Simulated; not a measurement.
**How the band gap of rock-salt YN moves with the method**

No measured value is used here.

| level (code) | value (eV) | cell (Å³/atom) |
|---|---|---|
| LDA | 0.09 | 14.50 |
| LDA+SOC | 0.07 (indirect) | 14.50 |
| PBE | 0.18 | 14.50 |
| PBE+SOC | 0.16 (indirect) | 14.50 |
| PBE-D3(BJ) | 0.17 | 14.43 |
| PBE-D4 | 0.17 | 14.43 |
| r²SCAN+SOC | 0.55 (indirect) | 14.50 |
| r²SCAN-D4 | 0.57 | 14.56 |
| r²SCAN+rVV10 | 0.54 | 14.57 |
| B3LYP (VWN-RPA form) | … | 14.50 |
| r²SCAN0 | … | 14.50 |
| Hartree–Fock | … | 14.50 |

**Question.** Complete the blanks.

**Answer.** 
- B3LYP (VWN-RPA form), value (eV): 1.56
- r²SCAN0, value (eV): 2.02
- Hartree–Fock, value (eV): 7.73

Computed values are for a static lattice. Levels without +SOC have no spin–orbit coupling; where heavier elements are present it shifts gaps, mostly down, and can invert bands.  PBE-D3(BJ), PBE-D4, r²SCAN-D4, r²SCAN+rVV10: the gap is read on the k mesh or supercell of the run alone and can be too large. Values are at the measured cell; PBE-D3(BJ) at the level's own relaxed cell; PBE-D4 at the level's own relaxed cell; r²SCAN-D4 at the level's own equilibrium cell; r²SCAN+rVV10 at the level's own relaxed cell. Cutoffs and k meshes differ between the levels. The program's density-functional and Hartree–Fock values are scalar-relativistic unless marked +SOC, with PAW data made under PBE.
